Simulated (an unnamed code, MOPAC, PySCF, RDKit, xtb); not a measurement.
Dimer: C2H2 (SMILES C#C) (first 4 atoms) with C2H2 (SMILES C#C); geometry from B3LYP-D3(BJ)/def2-TZVP, rigid monomers moved along the line of their centres of mass till C2···H7 is 3.81 Å.
(charge 0, multiplicity 1):
```xyz
8

C      0.738    -0.131    -0.667
C     -0.435     0.098    -0.750
H      1.779    -0.334    -0.595
H     -1.475     0.301    -0.825
C     -0.186     0.019     4.103
C     -0.271     0.028     5.298
H     -0.111     0.011     3.041
H     -0.346     0.035     6.357
```

Monomers are frozen at their geometry in the pair; levels with a basis set take the counterpoise correction. Rows marked so take none. RDKit's UFF carries no charges.

Correlated levels freeze the cores. CBS(a, b) extrapolates the correlation energy as X⁻³ and adds the Hartree–Fock energy of set b. Rows in 6-311+G**, 6-31G* carry no dispersion term and start afresh at each structure (6-31G* with six Cartesian d functions). The state reached by PM3 isn't checked.

The values were computed with the unnamed code; MOPAC for PM3 (differences of heats of formation); PySCF for 6-311+G** rows, 6-31G* rows, the dispersion terms; RDKit for the force fields; xtb for the GFN methods. Values without a source in brackets are computed.

| level | interaction energy (kcal/mol) |
|---|---|
| UFF | -0.26 |
| GFN-FF | -0.30 |
| PM3 | -0.14 |
| HF/6-31G* | -0.52 |
| r2SCAN/def2-TZVPPD | -0.52 |
| B3LYP/6-311+G** (no counterpoise) | -0.44 |
| B3LYP/def2-TZVPPD | [?] |
| B3LYP-D4/def2-TZVPPD | -0.63 |
| MP2/CBS(aug-cc-pVDZ, aug-cc-pVTZ) + ΔCCSD(T)/aug-cc-pVDZ | -0.65 |

Task: Some entries are withheld; supply them.

Result: 
- B3LYP/def2-TZVPPD, interaction energy (kcal/mol): -0.38
